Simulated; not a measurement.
We consider 1T (CdI2-type) PtSe2, described by PBEsol-D3(BJ) (plane waves, PAW).

Settings: plane-wave cutoff 520 eV, 12×12×8 k mesh (along the axes of the cell as run), Fermi–Dirac smearing 0.01 eV, scalar-relativistic PAW data made under PBE.

The cell is scaled about its equilibrium volume:

Shape and atoms are relaxed at each volume.

```csv
V (Å³/atom),P (GPa),c (Å),a (Å)
17.965,3.93,4.507,3.716
18.340,1.78,4.571,3.728
18.714,-0.01,4.638,3.739
19.088,-1.56,4.706,3.748
19.462,-2.78,4.778,3.756
```

Note: the bulk modulus comes from volumes at which shape and atoms were relaxed.
